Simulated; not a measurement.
# Volume per atom (Å³)

A. Li (bcc, Im-3m)
B. K (bcc, Im-3m)
C. Cs (bcc, Im-3m)

Computed with an electronic-structure code (plane waves, PAW), its PAW set soft_1. Each column's cells are at rest at that level. The structures are the rest points that the relaxations reached, not proven lowest.

```csv
cell,PBE,r2SCAN (own geometry)
A,20.31,(withheld)
B,73.57,76.49
C,116.48,(withheld)
```

**Question.** Fill in the missing entries.

**Answer.** 
- A, r2SCAN (own geometry): 21.00
- C, r2SCAN (own geometry): 122.78

The program is a quantum-chemistry and plane-wave code.
